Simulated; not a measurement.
## Nudged elastic band run: BH7OSi

The input (input.yaml):

```yaml
crystal:
  periodic: [false, false, false]
  atoms:
    - { symbol: B, position_ang: [-0.1235, -0.186616, 0.16722] }
    - { symbol: H, position_ang: [-0.660932, 0.094314, 1.223112] }
    - { symbol: H, position_ang: [0.77048, 0.54545, -0.198362] }
    - { symbol: H, position_ang: [-0.942045, -0.429901, -0.724323] }
    - { symbol: O, position_ang: [0.508119, -1.656723, 0.363568] }
    - { symbol: Si, position_ang: [-0.73999, -2.710549, -0.18654] }
    - { symbol: H, position_ang: [-0.274188, -4.047545, 0.329204] }
    - { symbol: H, position_ang: [-2.061504, -2.38071, 0.421499] }
    - { symbol: H, position_ang: [-0.71619, -2.697373, -1.673176] }
    - { symbol: H, position_ang: [0.885049, -1.811748, 1.254701] }
basis:
  gaussian: { orbitals: "6-31G*" }
hamiltonian:
  xc: lda
neb:
  order_check: false
  images: 5
  f_tol: 0.05
  max_iterations: 60
  final_atoms:
    - { symbol: B, position_ang: [0.66295496, -0.50483408, -0.55021692] }
    - { symbol: H, position_ang: [-1.57637217, -0.20929094, 1.96495962] }
    - { symbol: H, position_ang: [1.63624539, 0.17589816, -0.31774379] }
    - { symbol: H, position_ang: [-0.2407523, -0.13667545, -1.27771016] }
    - { symbol: O, position_ang: [0.59991345, -1.72019886, 0.03067128] }
    - { symbol: Si, position_ang: [-0.62357922, -2.85940693, -0.10425907] }
    - { symbol: H, position_ang: [-0.02051919, -4.11132158, -0.66054773] }
    - { symbol: H, position_ang: [-1.1621319, -3.12041703, 1.26758231] }
    - { symbol: H, position_ang: [-1.70366056, -2.34270821, -1.00975903] }
    - { symbol: H, position_ang: [-0.92679945, -0.45244609, 1.6339265] }
  initial_path:
    images:
      - { positions_ang: [[-0.1235, -0.186616, 0.16722], [-0.660932, 0.094314, 1.223112], [0.77048, 0.54545, -0.198362], [-0.942045, -0.429901, -0.724323], [0.508119, -1.656723, 0.363568], [-0.73999, -2.710549, -0.18654], [-0.274188, -4.047545, 0.329204], [-2.061504, -2.38071, 0.421499], [-0.71619, -2.697373, -1.673176], [0.885049, -1.811748, 1.254701]] }
      - { positions_ang: [[-0.05559104, -0.1314014, 0.10613085], [-0.45866074, 0.07353176, 1.32113058], [0.89949039, 0.33431142, -0.30456542], [-0.92577843, -0.28489615, -0.71617528], [0.34757699, -1.64589942, 0.43444167], [-0.73910821, -2.77684583, -0.18770726], [-0.14559272, -4.06335767, 0.18066817], [-2.04476185, -2.6478964, 0.43730135], [-0.8031544, -2.65479517, -1.64531834], [0.57087902, -1.48415213, 1.35099668]] }
      - { positions_ang: [[0.01231792, -0.0761868, 0.0450417], [-0.25638949, 0.05274952, 1.41914916], [1.02850078, 0.12317284, -0.41076884], [-0.90951186, -0.13989131, -0.70802755], [0.18703497, -1.63507585, 0.50531534], [-0.73822643, -2.84314267, -0.18887452], [-0.01699744, -4.07917033, 0.03213234], [-2.0280197, -2.9150828, 0.45310369], [-0.8901188, -2.61221735, -1.61746068], [0.25670904, -1.15655626, 1.44729235]] }
      - { positions_ang: [[0.08022688, -0.02097221, -0.01604745], [-0.05411823, 0.03196728, 1.51716774], [1.15751118, -0.08796574, -0.51697225], [-0.89324529, 0.00511354, -0.69987983], [0.02649296, -1.62425227, 0.57618902], [-0.73734464, -2.9094395, -0.19004178], [0.11159783, -4.094983, -0.1164035], [-2.01127755, -3.1822692, 0.46890604], [-0.9770832, -2.56963952, -1.58960302], [-0.05746095, -0.82896039, 1.54358803]] }
      - { positions_ang: [[0.27446958, -0.1822595, -0.19410394], [-0.56153621, -0.04845212, 1.6664317], [1.31708925, -1.111e-05, -0.45056277], [-0.67574762, -0.04214946, -0.89248994], [0.21763312, -1.65623447, 0.39434977], [-0.69942283, -2.89276198, -0.16144754], [0.06755883, -4.10042919, -0.29778491], [-1.728229, -3.16165181, 0.73513146], [-1.21927566, -2.49399575, -1.39632169], [-0.34724045, -0.70345562, 1.57370085]] }
      - { positions_ang: [[0.46871227, -0.34354679, -0.37216043], [-1.06895419, -0.12887153, 1.81569566], [1.47666732, 0.08794353, -0.38415328], [-0.45824996, -0.08941245, -1.08510005], [0.40877328, -1.68821666, 0.21251053], [-0.66150103, -2.87608445, -0.13285331], [0.02351982, -4.10587539, -0.47916632], [-1.44518045, -3.14103442, 1.00135689], [-1.46146811, -2.41835198, -1.20304036], [-0.63701995, -0.57795086, 1.60381367]] }
      - { positions_ang: [[0.66295496, -0.50483408, -0.55021692], [-1.57637217, -0.20929094, 1.96495962], [1.63624539, 0.17589816, -0.31774379], [-0.2407523, -0.13667545, -1.27771016], [0.59991345, -1.72019886, 0.03067128], [-0.62357922, -2.85940693, -0.10425907], [-0.02051919, -4.11132158, -0.66054773], [-1.1621319, -3.12041703, 1.26758231], [-1.70366056, -2.34270821, -1.00975903], [-0.92679945, -0.45244609, 1.6339265]] }
```

Run as:

```bash
$ dft run input.yaml --threads 1 --pin off --max-ram 2048MiB --backend cpu --events-out ev --progress --plain --runs-dir out
```

Output, in part (warnings, iteration lines, the closing report on the highest movable image, with atoms numbered from 0):

```
NEB end point (image 0): max|allowed force component| = 1.688e-2 eV/Å (the criterion of neb.relax_end_points is 1.000e-2)
NEB end point (image 6): max|allowed force component| = 3.282e-2 eV/Å (the criterion of neb.relax_end_points is 1.000e-2)
NEB iter   1: max|band force component| = 6.533e0 eV/Å  barrier→ = 2.3599 eV  barrier← = 2.7807 eV  Δτ_max = 0.2000 Å  (165 SCF iters)
NEB iter   2: max|band force component| = 4.469e0 eV/Å  barrier→ = 1.2390 eV  barrier← = 1.6598 eV  Δτ_max = 0.2000 Å  (137 SCF iters)
NEB iter   3: max|band force component| = 1.145e0 eV/Å  barrier→ = 0.8089 eV  barrier← = 1.2297 eV  Δτ_max = 0.1969 Å  (144 SCF iters)
NEB iter   4: max|band force component| = 2.014e0 eV/Å  barrier→ = 0.7503 eV  barrier← = 1.1711 eV  Δτ_max = 0.0992 Å  (135 SCF iters)
NEB iter   5: max|band force component| = 8.652e-1 eV/Å  barrier→ = 0.5708 eV  barrier← = 0.9917 eV  Δτ_max = 0.2000 Å  (129 SCF iters)
NEB iter   6: max|band force component| = 8.338e-1 eV/Å  barrier→ = 0.5309 eV  barrier← = 0.9518 eV  Δτ_max = 0.1726 Å  (127 SCF iters)
NEB iter   7: max|band force component| = 1.049e0 eV/Å  barrier→ = 0.2675 eV  barrier← = 0.6883 eV  Δτ_max = 0.0882 Å  (133 SCF iters)
NEB iter   8: max|band force component| = 3.524e-1 eV/Å  barrier→ = 0.2474 eV  barrier← = 0.6682 eV  CI = image 2  Δτ_max = 0.1755 Å  (130 SCF iters)
NEB iter   9: max|band force component| = 8.204e-1 eV/Å  barrier→ = 0.3807 eV  barrier← = 0.8015 eV  CI = image 2  Δτ_max = 0.0880 Å  (127 SCF iters)
NEB iter  10: max|band force component| = 5.901e-1 eV/Å  barrier→ = 0.4375 eV  barrier← = 0.8583 eV  CI = image 2  Δτ_max = 0.0880 Å  (127 SCF iters)
NEB iter  11: max|band force component| = 5.821e-1 eV/Å  barrier→ = 0.4919 eV  barrier← = 0.9128 eV  CI = image 2  Δτ_max = 0.1752 Å  (127 SCF iters)
NEB iter  12: max|band force component| = 7.381e-1 eV/Å  barrier→ = 0.5749 eV  barrier← = 0.9958 eV  CI = image 2  Δτ_max = 0.2000 Å  (124 SCF iters)
NEB iter  13: max|band force component| = 5.679e-1 eV/Å  barrier→ = 0.6382 eV  barrier← = 1.0590 eV  CI = image 2  Δτ_max = 0.1617 Å  (126 SCF iters)
NEB iter  14: max|band force component| = 1.160e0 eV/Å  barrier→ = 0.6568 eV  barrier← = 1.0776 eV  CI = image 2  Δτ_max = 0.0818 Å  (127 SCF iters)
NEB iter  15: max|band force component| = 1.127e0 eV/Å  barrier→ = 0.6461 eV  barrier← = 1.0669 eV  CI = image 2  Δτ_max = 0.1634 Å  (127 SCF iters)
NEB iter  16: max|band force component| = 1.066e0 eV/Å  barrier→ = 0.6185 eV  barrier← = 1.0394 eV  CI = image 2  Δτ_max = 0.2000 Å  (126 SCF iters)
NEB iter  17: max|band force component| = 9.780e-1 eV/Å  barrier→ = 0.5937 eV  barrier← = 1.0145 eV  CI = image 2  Δτ_max = 0.2000 Å  (126 SCF iters)
NEB iter  18: max|band force component| = 8.789e-1 eV/Å  barrier→ = 0.5838 eV  barrier← = 1.0046 eV  CI = image 2  Δτ_max = 0.2000 Å  (127 SCF iters)
NEB iter  19: max|band force component| = 7.767e-1 eV/Å  barrier→ = 0.6030 eV  barrier← = 1.0238 eV  CI = image 2  Δτ_max = 0.2000 Å  (126 SCF iters)
NEB iter  20: max|band force component| = 5.356e-1 eV/Å  barrier→ = 0.7874 eV  barrier← = 1.2082 eV  CI = image 2  Δτ_max = 0.1101 Å  (128 SCF iters)
NEB iter  21: max|band force component| = 7.178e-1 eV/Å  barrier→ = 0.8219 eV  barrier← = 1.2427 eV  CI = image 2  Δτ_max = 0.0559 Å  (130 SCF iters)
NEB iter  22: max|band force component| = 7.787e-1 eV/Å  barrier→ = 0.8122 eV  barrier← = 1.2331 eV  CI = image 2  Δτ_max = 0.1120 Å  (129 SCF iters)
NEB iter  23: max|band force component| = 5.166e-1 eV/Å  barrier→ = 0.7482 eV  barrier← = 1.1690 eV  CI = image 2  Δτ_max = 0.1091 Å  (130 SCF iters)
NEB iter  24: max|band force component| = 4.722e-1 eV/Å  barrier→ = 0.6953 eV  barrier← = 1.1161 eV  CI = image 2  Δτ_max = 0.1121 Å  (131 SCF iters)
NEB iter  25: max|band force component| = 2.496e-1 eV/Å  barrier→ = 0.6892 eV  barrier← = 1.1100 eV  CI = image 2  Δτ_max = 0.1346 Å  (128 SCF iters)
NEB iter  26: max|band force component| = 3.273e-1 eV/Å  barrier→ = 0.6871 eV  barrier← = 1.1079 eV  CI = image 2  Δτ_max = 0.0670 Å  (129 SCF iters)
NEB iter  27: max|band force component| = 2.362e-1 eV/Å  barrier→ = 0.6839 eV  barrier← = 1.1047 eV  CI = image 2  Δτ_max = 0.0673 Å  (129 SCF iters)
NEB iter  28: max|band force component| = 2.107e-1 eV/Å  barrier→ = 0.6811 eV  barrier← = 1.1020 eV  CI = image 2  Δτ_max = 0.0673 Å  (132 SCF iters)
NEB iter  29: max|band force component| = 2.437e-1 eV/Å  barrier→ = 0.6806 eV  barrier← = 1.1014 eV  CI = image 2  Δτ_max = 0.0338 Å  (131 SCF iters)
NEB iter  30: max|band force component| = 2.415e-1 eV/Å  barrier→ = 0.6805 eV  barrier← = 1.1013 eV  CI = image 2  Δτ_max = 0.0337 Å  (128 SCF iters)
NEB iter  31: max|band force component| = 5.714e-2 eV/Å  barrier→ = 0.6805 eV  barrier← = 1.1013 eV  CI = image 2  Δτ_max = 0.0673 Å  (118 SCF iters)
NEB iter  32: max|band force component| = 2.363e-2 eV/Å  barrier→ = 0.6804 eV  barrier← = 1.1012 eV  CI = image 2  Δτ_max = 0.0000 Å  (239 SCF iters)
Total energy: -10657.58261998 eV, -391.6589373154 hartree
Atom 0 at     0.381246    -0.436215     0.093122 Å, force     0.003160     0.005325    -0.001646 eV/Å
Atom 1 at    -0.496348     0.425833     0.579991 Å, force    -0.000127     0.002168    -0.002678 eV/Å
Atom 2 at     1.465042    -0.060625     0.460952 Å, force     0.001176    -0.000556    -0.000765 eV/Å
Atom 3 at     0.124324    -0.515721    -1.089669 Å, force    -0.000440    -0.001494    -0.000689 eV/Å
Atom 4 at    -0.143434    -1.674317     0.916789 Å, force     0.000644     0.004307     0.011268 eV/Å
Atom 5 at    -0.850218    -2.862186    -0.044222 Å, force    -0.005686    -0.001493    -0.000893 eV/Å
Atom 6 at     0.171069    -3.344551    -1.027493 Å, force    -0.002423     0.002326    -0.000855 eV/Å
Atom 7 at    -1.281503    -3.966686     0.870448 Å, force     0.002719    -0.001497     0.000351 eV/Å
Atom 8 at    -2.042382    -2.306365    -0.769571 Å, force     0.001948     0.001365    -0.002681 eV/Å
Atom 9 at    -0.682497    -0.540569     0.986554 Å, force    -0.000971    -0.010453    -0.001413 eV/Å
Dipole moment:    -0.322649    -0.107284     0.019921 e Å
```

The forces met the threshold. A structure lower than the last end lies on the path between it and the top, so the climb from that side starts below the end, which may itself be a saddle point or a shallow side well. A vibrational analysis at the climbing image gives one clearly imaginary mode, 1125i cm⁻¹: a first-order saddle point. The orbitals stay closed-shell, which can raise the energy where a bond breaks towards radicals; this wasn't checked here.

Final band (atoms are numbered from 1 in the order of the input):

| image | path coordinate (Å) | energy (eV) | B1–H2 (Å) | O5–H10 (Å) | H2–H10 (Å) |
| --- | --- | --- | --- | --- | --- |
| 0 | 0.00 | 0.00 | 1.22 | 0.98 | 2.45 |
| 1 | 2.56 | 0.13 | 1.22 | 0.98 | 2.58 |
| 2 | 5.13 | 0.68 | 1.32 | 1.26 | 1.06 |
| 3 | 6.63 | -0.38 | 2.43 | 2.58 | 0.77 |
| 4 | 8.13 | -0.42 | 2.29 | 3.26 | 0.77 |
| 5 | 9.63 | -0.43 | 2.76 | 2.83 | 0.77 |
| 6 | 11.13 | -0.42 | 3.38 | 2.55 | 0.77 |

The run took 2.9 min on 1 thread of Arm Neoverse V2 (shared host), peak memory 0.11 GiB.
